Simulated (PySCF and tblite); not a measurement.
The numbers below are computed, except where a source is named.
C₃H₇F, numbered as in [CH3:1][CH2:2][CH2:3][F:4].

Conformers came from 90 starts (ETKDG and KDG, MMFF94s, GFN2-xTB); geometries are PBE0-D3(BJ)/def2-SVP. Free energies are PBE0-D3(BJ)/def2-TZVP single points with GFN2-xTB rigid-rotor and vibrational terms (modes under about 100 cm⁻¹ blended into free rotors). Symmetry numbers and mirror images are counted. Conformers within 4 kcal/mol (GFN2-xTB free energy) were kept, 5 at most. GIAO shieldings: PBE0/pcSseg-1. Shifts are against TMS (¹H), TMS (¹³C), CFCl3 (¹⁹F) at the same level. Run with PySCF (density fitting) and tblite.

Torsions listed: C1–C2–C3–F4. Of a mirror pair one member is shown.

```json
{"conformer": "1", "shape": "60°", "symmetry": "C1 (pair)", "E(GFN2) kcal/mol": "0.28", "E(DFT) kcal/mol": "0.00"}
{"conformer": "2", "shape": "179°", "symmetry": "Cs", "E(GFN2) kcal/mol": "0.00", "E(DFT) kcal/mol": "0.20"}
```

(1) How much do the weights at 298.15 K and the averaged shift of H1 depend on how the conformers are weighted?

Answers

(1) 
```csv
weighting,1 (%),2 (%),δ (ppm),rms dipole (D)
"DFT energy with thermal terms, symmetry and mirror images (full scheme)",72,28,1.01,1.77
DFT energy with symmetry and mirror images,74,26,1.02,1.77
bare DFT energy,58,42,0.97,1.78
GFN2-xTB energy with symmetry and mirror images,56,44,0.97,1.79
GFN2-xTB free energy,54,46,0.96,1.79
leading conformer alone,100,0,1.09,1.74
equal weights,50,50,0.95,1.79
"full scheme, search stopped after three starts",100,0,1.09,1.74
```

The largest departure from the full scheme, 0.08 ppm, comes with: leading conformer alone.

Timing: the run behind this (11 atoms in its input) took 17 s on one thread of Arm Neoverse V2. The host was shared with other jobs.
